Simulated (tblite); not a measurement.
Compound: C4H5ClS.
Structure used (GFN2-xTB), in Å, numbered top down from 1:
```
atom  x, y, z in Å
Cl1    3.1891    0.3138   -0.0213
C2     1.4821    0.2380   -0.0643
C3     0.7393   -0.8508    0.0975
C4    -0.7374   -0.6393   -0.0406
C5    -0.9973    0.8681    0.0176
S6     0.5802    1.7251   -0.3573
H7     1.1445   -1.8311    0.2725
H8    -1.2828   -1.1511    0.7541
H9    -1.0725   -1.0560   -0.9960
H10   -1.7403    1.1997   -0.7034
H11   -1.2993    1.1862    1.0154
```

Computed with GFN2-xTB (tblite): harmonic, unscaled wavenumbers at the GFN2-xTB geometry, gas phase. The method is semi-empirical: single wavenumbers can be off by several per cent or more. One conformer, not necessarily the lowest.

Harmonic wavenumbers (cm⁻¹): 82.5, 205.0, 233.3, 375.2, 423.8, 556.6, 649.4, 722.8, 741.9, 820.1, 892.2, 973.6, 988.8, 1083.6, 1108.4, 1164.5, 1194.7, 1249.7, 1291.5, 1446.8, 1470.9, 1645.4, 2931.3, 2977.8, 2985.7, 3023.5, 3130.1.

A = 4747, B = 1761, C = 1312 MHz; mass 119.980 u (most abundant isotopes); point group C1, symmetry number 1.

Question: Zero-point energy?

Answer: ½Σν̃ = 17185 cm⁻¹ = 49.13 kcal/mol.

Question: What is S at 200 K and 1 bar for an ideal gas of classical rigid rotors and harmonic oscillators?

Answer: Translation 38.30, rotation 26.58, vibration 7.07: S = 72.0 cal/(mol K).

Question: And Cp and H(200 K) − H(0)?

Answer: Cp = 17.50 cal/(mol K), of which vibrations give 9.55 (their classical limit is 27 R = 53.7); H(200 K) − H(0) = 2.43 kcal/mol without the zero-point energy, 0.84 from vibrations.

Question: Blend soft modes into free rotors: weight 1/[1 + (100 cm⁻¹/ν̃)⁴] for the oscillator and the rest for a rotor with moment μB/(μ + B), μ = h/(8π²ν), B = 10⁻⁴⁴ kg m². What vibrational entropy results?

Answer: 6.84 cal/(mol K) in place of 7.07, which changes −T·S at 200 K by +0.05 kcal/mol.

Question: How do the functions run with temperature in this model?

Answer: 
```
T (K)  S (cal/(mol K))  Cp (cal/(mol K))  H − H(0) (kcal/mol)  G − H(0) (kcal/mol)  ln q(vib)
  100             62.0              12.1                 0.96                -5.23       0.46
  300             80.2              23.7                 4.49               -19.57       2.56
  500             95.0              34.4                10.36               -37.12       5.04
  800            113.4              44.0                22.25               -68.48       8.88
 1000            123.7              48.0                31.47               -92.22      11.32
```

q(vib) and H(0) count from the zero-point level.

Hindered rotation and anharmonicity are outside this model. Other conformers, if any are populated, would add a mixing term that is left out. The structure is chiral; the term R ln 2 for an equal mix with its mirror image is left out.

Timing: the GFN2-xTB harmonic vibrations run behind this (11 atoms in its input) took 0.28 s (wall time) on one thread of Arm Neoverse V1, with a peak memory of 0.18 GiB. The host was shared with other jobs.
